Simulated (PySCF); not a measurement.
Methyl cation CH3+ (SMILES [CH3+], charge +1, singlet): values from several kinds of calculation

| quantity | value | level | conditions |
|---|---|---|---|
| highest occupied level | -21.43 eV | B3LYP/def2-TZVPD, PySCF | [1] |
| highest occupied level | -23.17 eV | M06-2X/def2-TZVPD, PySCF | [1] |
| highest occupied level | -19.99 eV | PBE/def2-TZVPD, PySCF | [1] |
| mean static polarisability | 8.94 bohr³ | B3LYP/def2-TZVPD, PySCF | [1] |
| mean static polarisability | 8.94 bohr³ | M06-2X/def2-TZVPD, PySCF | [1] |
| mean static polarisability | 9.05 bohr³ | PBE/def2-TZVPD, PySCF | [1] |
| orbital gap | 8.17 eV | B3LYP/def2-TZVPD, PySCF | [1] |
| orbital gap | 11.72 eV | M06-2X/def2-TZVPD, PySCF | [1] |
| orbital gap | 5.50 eV | PBE/def2-TZVPD, PySCF | [1] |

[1] gas phase, geometry B3LYP-D3(BJ)/def2-TZVPD.

Each value carries the errors of the level beside it; levels differ from row to row.
